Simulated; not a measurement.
`C=C(S)Cl` and `C=C(S)OC` differ in one atom or group.

PBE0-D4/def2-TZVP geometries, multiplicity 1. Each molecule was computed in one conformer, which needn't be the lowest.

```csv
property,`C=C(S)Cl`
HOMO energy (PBE/def2-TZVPP) / eV,-5.88
LUMO energy (PBE0/def2-TZVPP) / eV,-0.59
HOMO–LUMO gap (PBE0/def2-TZVPP) / eV,6.42
HOMO energy (B3LYP/def2-TZVPP) / eV,-6.78
LUMO energy (B3LYP/def2-TZVPP) / eV,-0.81
LUMO energy (PBE/def2-TZVPP) / eV,-1.56
```

(1) What does the change do to each property? (Estimate.)

Answers

(1) Computed: 
| property | `C=C(S)OC` | shift |
| --- | --- | --- |
| HOMO energy (PBE/def2-TZVPP) / eV | -5.32 | 0.56 |
| LUMO energy (PBE0/def2-TZVPP) / eV | 0.33 | 0.92 |
| HOMO–LUMO gap (PBE0/def2-TZVPP) / eV | 6.79 | 0.37 |
| HOMO energy (B3LYP/def2-TZVPP) / eV | -6.24 | 0.54 |
| LUMO energy (B3LYP/def2-TZVPP) / eV | 0.08 | 0.89 |
| LUMO energy (PBE/def2-TZVPP) / eV | -0.66 | 0.90 |

With PBE0 the HOMO rises by 0.56 eV and the LUMO rises by 0.92 eV, so the gap widens by about 0.36 eV. PBE moves the HOMO by 0.56 eV and ωB97M-V by 0.52 eV.

B3LYP here is the variant with VWN-RPA as its local correlation; programs differ in this.

Positive LUMOs are unbound, so they and the gaps depend on the basis.

Wall times of runs on species here (7 to 11 atoms): PBE0-D4/def2-TZVPP single point (2 runs), 2.1 to 2.2 s each on 2 to 4 threads; PBE0-D4/def2-TZVP vibrational analysis, 75 s on 2 threads. The processor was Arm Neoverse V2. The hosts were shared, so the times are rough. The program was a development build.
